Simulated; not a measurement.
# Worked example: the interaction energy

The pair of HCl (SMILES Cl, atoms 1–2) and C₃H₃N (SMILES C=CC#N, atoms 3–9), both closed shells, in one local arrangement (a lower one may exist), relaxed at PBE0-D4/def2-TZVP:

```
9
angstrom
Cl -1.5689 -0.9647 -4.2030
H -1.0165 -0.6697 -3.0662
C 0.1385 0.2988 2.0590
C 0.8283 0.3464 0.9238
C 0.2456 0.0251 -0.3333
N -0.2068 -0.2306 -1.3588
H -0.9054 0.0110 2.0780
H 0.6114 0.5494 3.0000
H 1.8738 0.6340 0.9003
```

Both fragments are computed in the basis of the whole pair.

Program: an electronic-structure code. Basis: def2-TZVPPD and def2-QZVPPD. Cores are frozen in the correlated methods.

Energies in eV:

| quantity | pair | first fragment | second fragment |
| --- | --- | --- | --- |
| Hartree–Fock, triple zeta (X = 3) | -17141.47233 | -12519.94339 | -4621.38519 |
| Hartree–Fock, quadruple zeta (X = 4) | -17141.99125 | -12520.27900 | -4621.56915 |
| MP2 correlation, X = 3 | -23.54052 | -5.59683 | -17.83471 |
| MP2 correlation, X = 4 | -25.15472 | -6.10175 | -18.93282 |
| CCSD(T) correlation, X = 3 | -25.69237 | -6.38273 | -19.23257 |

Q: Work out the interaction energy at the basis limit: extrapolate Hartree–Fock as E(X) = E∞ + A exp(−7.88 √X) and the MP2 correlation as E(X) = E∞ + B X^−2.97 (the exponents that Neese and Valeev fitted for def2-TZVPP and QZVPP, reused here for the diffuse sets), then add CCSD(T) − MP2 in triple zeta.

A: Each step is linear, so take the differences first (pair − first fragment − second fragment): Hartree–Fock -0.14375 (X = 3) and -0.14310 (X = 4); MP2 correlation -0.10898 and -0.12015; CCSD(T) correlation -0.07707.
Two points give E∞ = E(4) + w [E(4) − E(3)], with w = 1/(exp(7.88 (2 − √3)) − 1) = 0.1377 for Hartree–Fock and w = 1/((4/3)^2.97 − 1) = 0.7407 for the correlation.
Hartree–Fock: -0.14310 + 0.1377 × 0.00065 = -0.1430 eV.
MP2 correlation: -0.12015 + 0.7407 × (-0.01117) = -0.1284 eV.
CCSD(T) − MP2: -0.07707 − (-0.10898) = 0.0319 eV.
Sum: -0.1430 + (-0.1284) + 0.0319 = -0.2395 eV, or -5.52 kcal/mol. Plain CCSD(T) in triple zeta gives -0.2208 eV, so the larger basis shifts the result by -0.0187 eV.

No T1 diagnostic of these runs exceeds 0.014. The restricted Hartree–Fock reference is unstable towards an unrestricted one at one or more of these structures.

For scale, one of the runs: CCSD(T)/def2-TZVPPD, 267 basis functions, launched by `dft run in.yaml --threads 4 --pin off --events-out ev --progress --plain --max-ram 9574MiB`. Hardware: 4 CPU threads of an Arm Neoverse V2, shared host. Wall time 2.6 min; peak host memory 6.7 GiB.
